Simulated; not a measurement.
One start relaxed at several levels (unnamed code in def2-TZVP; correlated levels with the program's default frozen cores; PBE unrestricted, r2SCAN unrestricted, B3LYP (VWN5) unrestricted, PBE0 unrestricted, CCSD(T) unrestricted): acetylene, multiplicity 1.

```xyz
4

C     -0.5572     0.0704    -0.2146
C      0.5666    -0.0603     0.1918
H     -1.5531     0.1978    -0.5365
H      1.5437    -0.2079     0.5592
```
Charge 0, spin multiplicity 1.

CCSD(T) started from a stationary point reached with PBE0/def2-TZVP. Bonds are judged by distance (1.2 times the sum of covalent radii, 1.32 for bridging hydrogen, 1.5 where pieces are held stiffly; atoms across a flat four-ring of two O, N, S or halogen bridges, and doubly bridged s-block atoms, are not joined).

```csv
level,first stationary point,lowering from it (kcal/mol),final structure,point group,C–C bonds (Å),C–H bonds (Å),lowest mode (cm⁻¹),"rough cost (core-s, shared machine)"
PBE,minimum,0.0,same bonds,D∞h,1.208,1.071,547,20
r2SCAN,minimum,0.0,same bonds,D∞h,1.199,1.064,603,10
B3LYP (VWN5),minimum,0.0,same bonds,D∞h,1.197,1.063,619,20
PBE0,minimum,0.0,same bonds,D∞h,1.197,1.065,636,10
CCSD(T),minimum,0.0,same bonds,D∞h,1.210,1.066,556,400 (from a pre-relaxed start)
```

No other multiplicity that converged ends lower.
PBE, r2SCAN, B3LYP (VWN5), PBE0: At the end point <S²> = 0.00.
CCSD(T): At the end point <S²> of the reference = 0.00.
